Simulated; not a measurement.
# C₂H₂O, SMILES C=C=O: the interaction energy of a dimer with the counterpoise correction

With the program, Python API.

Interactive session:
```pycon
>>> import dft as az
>>> FIRST = [
...     ('C', (-0.341, 0.253, -0.2377)),
...     ('C', (0.5064, -0.4052, 0.365)),
...     ('O', (1.2929, -1.0356, 0.9098)),
...     ('H', (-1.1721, -0.1777, -0.6994)),
...     ('H', (-0.2863, 1.3653, -0.3376)),
... ]
>>> SECOND = [
...     ('C', (2.4691, -0.0679, -1.5801)),
...     ('C', (1.4638, 0.0946, -2.2712)),
...     ('O', (0.5403, 0.2612, -2.9286)),
...     ('H', (3.1459, 0.699, -1.3727)),
...     ('H', (2.7358, -1.0515, -1.1201)),
... ]
>>> def energy(atoms, ghosts=()):
...     molecule = az.Crystal.molecule()
...     for symbol, xyz in atoms:
...         molecule = molecule.atom(symbol, xyz)
...     calc = (
...         molecule.calculation()
...         .basis(gaussian='def2-SVP')
...         .functional('r2scan')
...     )
...     deck = calc.input()
...     if ghosts:
...         deck = deck.set(az.key.basis.gaussian.ghost_atoms, [{'symbol': s, 'position_ang': list(xyz)} for s, xyz in ghosts])
...     return az.Session.from_dict(deck).plan().execute().report['free_energy_ev']
...
>>> # ghost atoms carry the functions of the partner
>>> both = energy(FIRST + SECOND)
>>> alone = energy(FIRST) + energy(SECOND)
>>> ghosted = energy(FIRST, SECOND) + energy(SECOND, FIRST)
>>> print(f'dimer {both:.6f} eV')
dimer -8293.153606 eV
>>> print(f'interaction, uncorrected   {(both - alone):8.3f} eV')
interaction, uncorrected      0.222 eV
>>> print(f'interaction, counterpoise  {(both - ghosted):8.3f} eV')
interaction, counterpoise     0.283 eV
>>> print(f'basis-set superposition    {(alone - ghosted):8.3f} eV')
basis-set superposition       0.061 eV
```

Uncorrected it is 0.222 eV, with the counterpoise correction 0.283 eV; the difference, 0.06 eV, is the superposition error. In this basis both values are repulsive.

What to keep in mind:
- Total energies depend on the basis set; only differences at equal settings carry meaning.
- The dimer is a generated trial pose of unrelaxed monomers, not a minimum, so the figure is no binding energy, and the basis set is small.
- This level lacks the dispersion part of the attraction (electrostatics and induction are there), which can decide the sign where the interaction is weak.
- Wall time of the script: 17 s on 1 thread of Arm Neoverse V1, with other jobs on the host, peak memory 0.2 GiB.
